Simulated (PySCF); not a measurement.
# CF (SMILES [C]F): U-revPBE/cc-pVTZ

Aim: the vertical doublet–quartet gap of CF at U-revPBE/cc-pVTZ, from 2 runs. The job is set up through a Python script.

The results are computed with PySCF 2.14.0.

4 further runs of the same task are left out: 4 set aside as unsound or not needed. Runs told in other sessions of the task aren't counted.

### 1 The structure to begin with

The species is CF (2 atoms), meant as a doublet with charge 0. As SMILES, `[C]F`. The coordinates come from a GFN2-xTB relaxation.

Bond lengths: C1–F2 1.274 Å.

### 2 The energy at U-revPBE/cc-pVTZ

Input file job.py:

```python
# CF
from pyscf import gto, dft

mol = gto.M(
    atom=[
    ('C', (0.000000, 0.000000, 0.000000)),
    ('F', (0.000000, 0.000000, 1.274400)),
],
    charge=0,
    spin=1,
    verbose=3,
    max_memory=1860,
    basis='cc-pvtz',
)

myscf = dft.UKS(mol, xc='revpbe')
myscf.grids.level = 5
myscf.conv_tol = 1e-10
myscf.kernel()
if not myscf.converged:
    myscf = myscf.newton().run(myscf.mo_coeff, myscf.mo_occ)

energy = myscf.e_tot
print('E = %.10f Eh' % energy)
```

Launch:

```bash
OMP_NUM_THREADS=1 python job.py
```

The program printed:

```text
WARN: HOMO -0.113908264453829 >= LUMO -0.113908264453822

converged SCF energy = -137.79201548375  <S^2> = 0.75332318  2S+1 = 2.0033204
E = -137.7920154837 Eh
```

It took 5.7 s on 1 thread of Arm Neoverse V1, shared host; peak memory 0.29 GiB.

### 3 The quartet at the same level

Input file mol.xyz:

```xyz
2

C      0.000000     0.000000     0.000000
F      0.000000     0.000000     1.274400
```

Input file run.py:

```python
from pyscf import gto, dft

system = gto.M(
    atom='mol.xyz',
    verbose=3,
    max_memory=1860,
    spin=3,
    basis='cc-pvtz',
)

calc0 = dft.UKS(system, xc='revpbe')
calc0.grids.level = 5
calc0.conv_tol = 1e-10
calc0.kernel()
if not calc0.converged:
    calc0 = calc0.newton().run(calc0.mo_coeff, calc0.mo_occ)

e_tot = calc0.e_tot
print('E = %.10f Eh' % e_tot)
```

Launch:

```bash
OMP_NUM_THREADS=1 python run.py
```

The program printed:

```text
WARN: HOMO -0.113908264453815 >= LUMO -0.348147616642699

WARN: HOMO -0.21115141403122 >= LUMO -0.302175134902056

WARN: HOMO -0.193905331125764 >= LUMO -0.265751728751813

WARN: HOMO -0.178001297071488 >= LUMO -0.242174816589259

WARN: HOMO -0.183337335906829 >= LUMO -0.244138465862292

WARN: HOMO -0.183298886525885 >= LUMO -0.244069948687548

WARN: HOMO -0.183254811940954 >= LUMO -0.243957988728502

WARN: HOMO -0.183273577355167 >= LUMO -0.24398205126592

WARN: HOMO -0.183269537494332 >= LUMO -0.243978153492447

WARN: HOMO -0.183269920353341 >= LUMO -0.243977963701518

converged SCF energy = -137.661498618577  <S^2> = 3.7526449  2S+1 = 4.0013222
E = -137.6614986186 Eh
```

Run time: 4.8 s. Hardware: 1 thread of Arm Neoverse V1, shared host; peak memory 0.29 GiB.

### 4 Results

At U-revPBE/cc-pVTZ:

| quantity | value |
| --- | --- |
| doublet: total energy | -137.79202 Eh |
| doublet: dipole moment | 0.94 D |
| doublet: HOMO energy (highest over α and β) | -4.42 eV |
| doublet: LUMO energy (lowest over α and β) | -3.90 eV |
| doublet: ⟨S²⟩ | 0.753 |
| quartet: total energy | -137.66150 Eh |
| quartet: dipole moment | 0.31 D |
| quartet: HOMO energy (highest over α and β) | -4.99 eV |
| quartet: ⟨S²⟩ | 3.753 |
| vertical energy of the quartet above the doublet | 3.552 eV |

In words: At this shape the quartet lies 3.55 eV (82 kcal/mol) above the doublet.
